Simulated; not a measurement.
# MgSiN₂ (Pna2₁, No. 33)

All values below come from r²SCAN0 (PAW).

Run with plane-wave cutoff 520 eV, 4×4×4 k mesh, Fermi–Dirac smearing 0.01 eV, scalar-relativistic PAW data made under PBE.

Cell: measured lattice: a = 5.271 Å, b = 6.469 Å, c = 4.984 Å, α = β = γ = 90.00°.

* **band gap**: 6.62 eV (on the SCF k mesh) (indirect)
* **smallest direct gap on the k points sampled**: 7.08 eV

Note: cell and atoms aren't relaxed at this level (largest force component 0.18 eV/Å, pressure -3.9 GPa).

Static lattice: no zero-point or thermal effects.
